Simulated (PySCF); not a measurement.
Which method gave which barrier?

Saddle point of C2H4OS, closed shell (C₂H₄OS ([CH3][C]([O])[SH]) → C₂H₄OS (C=C(O)S); bonds formed: H1–O5; bonds broken: H1–C2), PBE0-D4/def2-TZVP structure:

H1  (-1.081, 0.649, -0.938)
C2  (-0.345, -0.613, -0.593)
C3  (-0.007, 0.510, 0.201)
S4  (0.844, 0.649, 1.696)
O5  (-0.516, 1.574, -0.301)
H6  (-0.418, -1.610, -0.172)
H7  (0.150, -0.576, -1.564)
H8  (1.373, -0.584, 1.670)
(Å)

Computed with PySCF 2.14 with density fitting (its default auxiliary sets; JK sets also for MP2 and CCSD(T)) (basis: def2-TZVPP, with def2-QZVPP for the basis limit); correlated methods freeze the cores. B3LYP uses VWN-RPA correlation. Extrapolation: Hartree–Fock as exp(−7.88 √X), correlation as X^−2.97. Four methods, as single points on the PBE0-D4 structures, gave these electronic barriers from the start structure: 2.704, 3.002, 3.245, 3.700 eV.

Problem. The methods were, in alphabetical order, B3LYP-D4, BHLYP-D4, HF, PBE-D4. Which gave which? (Judge from chemistry; the calculation decides.)

Solution. By the calculation: PBE-D4 2.704; B3LYP-D4 3.002; BHLYP-D4 3.245; HF 3.700 eV. For comparison, CCSD(T) at an estimated basis limit (MP2 extrapolated from triple and quadruple zeta, plus CCSD(T) − MP2 in triple zeta) gives 3.027 eV.

The T1 diagnostic stays at or below 0.019.

Labels in which every atom is bracketed show which atoms are joined, not bond orders.

For scale, one of the runs: CCSD(T)/def2-TZVPP, 191 basis functions, launched by `OMP_NUM_THREADS=4 python run.py`. Time: 8.8 min of wall clock on 4 CPU threads of an Intel Xeon; the host was shared. Peak host memory: 2.2 GiB.
